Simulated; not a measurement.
Input file:

```yaml
crystal:
  periodic: [false, false, false]
  atoms:
    - {symbol: Al, position_ang: [0.000000, 0.325054, 2.450279]}
    - {symbol: P, position_ang: [0.000000, 0.440513, -3.408583]}
    - {symbol: H, position_ang: [0.000000, 0.204840, 4.028285]}
    - {symbol: H, position_ang: [0.000000, -0.970407, -3.069981]}
basis:
  gaussian: {orbitals: cc-pVDZ}
magnetization: {spin_polarized: false}
correlation: {method: ccsd_t, electrons: outside_noble_gas}
```

```sh
$ dft run in.yaml --threads 1 --pin off --events-out ev --progress --plain --max-ram 2816MiB --backend cpu
```

The program prints:

```
462 factors; integrals over basis functions are off by at most 1.1e-3 eV
mean field evaluation 1: about -15880.0527 eV, gradient 1.3e1 eV
mean field evaluation 2: about -15880.0539 eV, gradient 1.3e1 eV
mean field evaluation 4: about -15882.2735 eV, gradient 1.3e0 eV
mean field evaluation 8: about -15882.2972 eV, gradient 5.9e-5 eV
mean field evaluation 16: about -15882.2961 eV, gradient 5.5e-2 eV
mean field evaluation 32: about -15882.2962 eV, gradient 9.8e-2 eV
mean field evaluation 64: about -15882.2579 eV, gradient 2.2e-5 eV
mean field -15882.29724320 eV, -583.6636582797 hartree, gradient 1.5e-6 eV, S^2 0.000000; 6 other end points of the search recorded, 0 dependent functions left out; unrestricted orbitals would lower it
mean field evaluation 96: about -15883.2194 eV, gradient 2.7e0 eV
mean field evaluation 128: about -15883.8361 eV, gradient 2.5e-3 eV
mean field evaluation 160: about -15883.8339 eV, gradient 4.7e-1 eV
mean field evaluation 192: about -15883.8341 eV, gradient 4.6e-1 eV
mean field evaluation 224: about -15883.8363 eV, gradient 4.8e-3 eV
mean field evaluation 256: about -15880.0711 eV, gradient 9.3e0 eV
mean field evaluation 288: about -15883.8339 eV, gradient 4.7e-1 eV
mean field evaluation 320: about -15883.8341 eV, gradient 4.7e-1 eV
mean field evaluation 352: about -15883.8362 eV, gradient 4.7e-3 eV
mean field evaluation 384: about -15883.2533 eV, gradient 4.9e0 eV
mean field evaluation 416: about -15883.2004 eV, gradient 2.6e-4 eV
mean field evaluation 448: about -15883.8332 eV, gradient 1.3e-1 eV
mean field evaluation 480: about -15883.6891 eV, gradient 2.2e0 eV
mean field evaluation 512: about -15883.8362 eV, gradient 3.4e-3 eV
mean field evaluation 544: about -15883.1669 eV, gradient 9.9e-1 eV
mean field evaluation 576: about -15882.1976 eV, gradient 8.5e0 eV
mean field evaluation 608: about -15883.2003 eV, gradient 2.4e-4 eV
determinant -15882.29724320 eV, -583.6636582797 hartree, with singles and doubles -15887.72015072 eV, -583.8629464554 hartree
determinant -15882.25790778 eV, -583.6622127297 hartree, with singles and doubles -15887.70944633 eV, -583.8625530765 hartree
determinant -15882.29724320 eV, -583.6636582797 hartree, with singles and doubles -15887.76168438 eV, -583.8644727893 hartree
determinant -15882.25790778 eV, -583.6622127297 hartree, with singles and doubles -15887.74241267 eV, -583.8637645669 hartree
unrestricted determinant -15883.83633614 eV, -583.7202189023 hartree, S^2 1.1932
10 core orbitals not correlated: weight in the atoms' cores, before any rotation towards them, 1.000 or more for the frozen orbitals, at most 0.000 for the correlated occupied ones
reference -15882.29724320 eV, -583.6636582797 hartree; 5, 5 occupied and 31, 31 virtual orbitals, 462 factors
second order -4.00256831 eV of doubles, -0.00000000 eV of singles
cycle   1  -5.46444205 eV  change   -8.7e-7 eV  update   1.9e-6
perturbative correction -0.17626863 eV, -0.0064777527 hartree
Total energy: -15887.93795388 eV, -583.8709505740 hartree
```

Ran on 1 thread of AMD EPYC 7R13, shared host: 8 s wall, 0.15 GiB peak host memory.
